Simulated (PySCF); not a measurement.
**Basis-set dependence of population analyses: 2-chlorothiophene**

2-chlorothiophene, C4H3ClS.
Atom-mapped SMILES: `[Cl:1][c:2]1[cH:3][cH:4][cH:5][s:6]1` (hydrogens: H7 on C3; H8 on C4; H9 on C5)

PBE0 throughout (PySCF), one geometry, spherical d and f functions. Geometry: PBE0-D3(BJ)/def2-SVP; no solvent, vibrations or thermal averaging. The first 7 of 9 kinds of atom are listed.

Mulliken charges (e):

```
        basis  functions     Cl1      C2      C3      C4      C5      S6      H7
       STO-3G         41  -0.085  -0.112  -0.104  -0.105  -0.202  +0.320  +0.098
        6-31G         68  +0.183  -0.700  -0.039  -0.081  -0.571  +0.585  +0.206
       6-31G*         98  +0.056  -0.357  -0.118  -0.129  -0.418  +0.359  +0.199
     def2-SVP        107  -0.064  -0.117  +0.037  -0.012  -0.126  +0.136  +0.034
6-311+G(2d,p)        196  +0.167  +0.465  -0.406  -0.332  +0.042  -0.331  +0.135
    def2-TZVP        216  -0.072  +0.038  -0.160  -0.172  -0.149  +0.085  +0.140
```

IAO charges (e):

```json
{"basis": "STO-3G", "functions": "41", "Cl1": "+0.008", "C2": "-0.219", "C3": "-0.181", "C4": "-0.175", "C5": "-0.287", "S6": "+0.413", "H7": "+0.150"}
{"basis": "6-31G", "functions": "68", "Cl1": "+0.012", "C2": "-0.186", "C3": "-0.187", "C4": "-0.175", "C5": "-0.305", "S6": "+0.313", "H7": "+0.176"}
{"basis": "6-31G*", "functions": "98", "Cl1": "+0.010", "C2": "-0.191", "C3": "-0.185", "C4": "-0.169", "C5": "-0.314", "S6": "+0.346", "H7": "+0.168"}
{"basis": "def2-SVP", "functions": "107", "Cl1": "+0.019", "C2": "-0.184", "C3": "-0.192", "C4": "-0.171", "C5": "-0.315", "S6": "+0.349", "H7": "+0.165"}
{"basis": "6-311+G(2d,p)", "functions": "196", "Cl1": "+0.013", "C2": "-0.193", "C3": "-0.197", "C4": "-0.178", "C5": "-0.329", "S6": "+0.365", "H7": "+0.173"}
{"basis": "def2-TZVP", "functions": "216", "Cl1": "+0.015", "C2": "-0.196", "C3": "-0.196", "C4": "-0.177", "C5": "-0.333", "S6": "+0.370", "H7": "+0.172"}
```

Hirshfeld charges (e):

| basis | functions | Cl1 | C2 | C3 | C4 | C5 | S6 | H7 |
| --- | --- | --- | --- | --- | --- | --- | --- | --- |
| STO-3G | 41 | -0.121 | +0.024 | -0.064 | -0.059 | -0.067 | +0.176 | +0.039 |
| 6-31G | 68 | -0.028 | -0.030 | -0.075 | -0.066 | -0.083 | +0.087 | +0.064 |
| 6-31G* | 98 | -0.039 | -0.016 | -0.070 | -0.062 | -0.078 | +0.077 | +0.063 |
| def2-SVP | 107 | -0.016 | -0.024 | -0.086 | -0.070 | -0.085 | +0.108 | +0.057 |
| 6-311+G(2d,p) | 196 | -0.013 | -0.041 | -0.085 | -0.073 | -0.089 | +0.113 | +0.063 |
| def2-TZVP | 216 | -0.018 | -0.032 | -0.083 | -0.071 | -0.087 | +0.107 | +0.061 |

ESP-fitted charges (e):

| basis | functions | Cl1 | C2 | C3 | C4 | C5 | S6 | H7 |
| --- | --- | --- | --- | --- | --- | --- | --- | --- |
| STO-3G | 41 | -0.166 | +0.161 | -0.125 | -0.206 | -0.075 | +0.087 | +0.101 |
| 6-31G | 68 | -0.062 | -0.008 | -0.072 | -0.229 | -0.204 | +0.039 | +0.146 |
| 6-31G* | 98 | -0.019 | -0.113 | -0.030 | -0.212 | -0.234 | +0.088 | +0.133 |
| def2-SVP | 107 | -0.009 | -0.095 | -0.052 | -0.216 | -0.216 | +0.085 | +0.133 |
| 6-311+G(2d,p) | 196 | -0.014 | -0.112 | -0.034 | -0.228 | -0.251 | +0.103 | +0.135 |
| def2-TZVP | 216 | -0.020 | -0.087 | -0.043 | -0.228 | -0.228 | +0.088 | +0.133 |

**Question.** Which scheme is steadiest as the basis changes?

**Answer.** Largest range over the bases for any column: IAO 0.10 e, Hirshfeld 0.11 e, ESP-fitted 0.27 e, Mulliken 1.16 e. IAO and Hirshfeld charges move least and Mulliken charges most, counted in e. Without the minimal STO-3G basis the ranges are IAO 0.06, Hirshfeld 0.04, ESP-fitted 0.11, Mulliken 1.16 e.

**Question.** How much do the charges still move between the two largest bases, 6-311+G(2d,p) and def2-TZVP?

**Answer.** At most, over all atoms: Mulliken 0.427 e, IAO 0.005 e, Hirshfeld 0.009 e, ESP-fitted 0.025 e.

**Question.** What do the same runs give for the total energy, the frontier levels and the dipole moment?

**Answer.** 
```
        basis  energy (Eh)  HOMO (eV)  LUMO (eV)  μ (D)
       STO-3G   -1000.8904      -4.75       2.38   1.87
        6-31G   -1011.9937      -6.74      -0.47   2.01
       6-31G*   -1012.0881      -6.59      -0.44   1.75
     def2-SVP   -1011.7498      -6.72      -0.58   1.44
6-311+G(2d,p)   -1012.1956      -6.76      -0.82   1.58
    def2-TZVP   -1012.2152      -6.74      -0.74   1.55
```

The dipole is fixed by the density alone, so its range of 0.57 D shows that the density itself changes with the basis, not only its division among atoms.

Wall-clock times with 9 atoms in the input: PBE0/STO-3G NMR shielding, 2.7 s; PBE0/6-31G NMR shielding, 5.4 s; PBE0/def2-SVP NMR shielding, 7 s; PBE0/6-31G* NMR shielding, 7.3 s; PBE0/6-311+G(2d,p) NMR shielding, 18 s; PBE0/def2-TZVP NMR shielding, 21 s. They ran on one thread of Arm Neoverse V1. The times give a sense of scale, and aren't a controlled comparison. The hosts were shared with other jobs, which can slow a run.
